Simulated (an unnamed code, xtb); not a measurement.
PBE against r2SCAN for C2H3, multiplicity 2. Each level is taken at its own relaxed geometries (xtb for GFN1-xTB, GFN2-xTB; the unnamed code for the rest; where no basis is named, def2-TZVP; DFT functionals carry a dispersion term only where D3 is named; B3LYP without a tag has the VWN-RPA local term).

The structure compared is the lowest at r2SCAN among those that both levels reach and that pass the checks made (modes over 15 cm⁻¹, clear bonding, no singlet with degenerate open orbitals and, where defined, T1 under 0.022 for singlets or 0.03 for open shells and <S²> within 0.1 of the pure value). Its geometry at r2SCAN:

```xyz
5

C      0.7832    -0.3631     0.0296
C     -0.4735    -0.0213    -0.0219
H      1.7491     0.1164     0.0811
H     -0.7868     1.0260    -0.0184
H     -1.2721    -0.7580    -0.0705
```
Charge 0, spin multiplicity 2.

```tsv
quantity	GFN1-xTB	GFN2-xTB	B3LYP/6-31G*	LDA/6-31G*	PBE	r2SCAN	PBE − r2SCAN
mean C–C bond (Å)	1.293	1.288	1.310	1.307	1.308	1.303	+0.005
mean C–H bond (Å)	1.084	1.080	1.090	1.102	1.095	1.087	+0.008
highest mode (cm⁻¹)	3197	3191	3256	3179	3178	3250	-72
harmonic zero-point energy (kcal/mol)	22.29	22.08	23.04	22.20	22.20	22.85	-0.65
```

The ab initio and DFT runs are unrestricted. Only some starts were tried; other isomers or loose complexes may lie lower. Modes are matched by rank, not by symmetry. CCSD(T) was run as well and its T1 diagnostic is 0.044 or more at all its ends: a warning sign that the checks above can't see in DFT.

r2SCAN is itself an approximate functional, so these are differences between two approximations. Differences are taken before rounding.
Like structures have the same bonds, angles within 12° and torsions within 30°; open shells and d-metal species must also agree within 0.045 Å and 12 % in the top mode, and such a diatomic may not be both longer by over 0.015 Å and stiffer by over 3 % at one level, to screen out the grossest mismatches of electronic state.
GFN1-xTB, GFN2-xTB: This xTB method has no spin polarisation; the multiplicity only sets the occupations.
Bonds are judged by distance (1.2 times the sum of covalent radii, 1.32 for bridging hydrogen, 1.5 where pieces are held stiffly; atoms across a flat four-ring of two O, N, S or halogen bridges, and doubly bridged s-block atoms, are not joined).
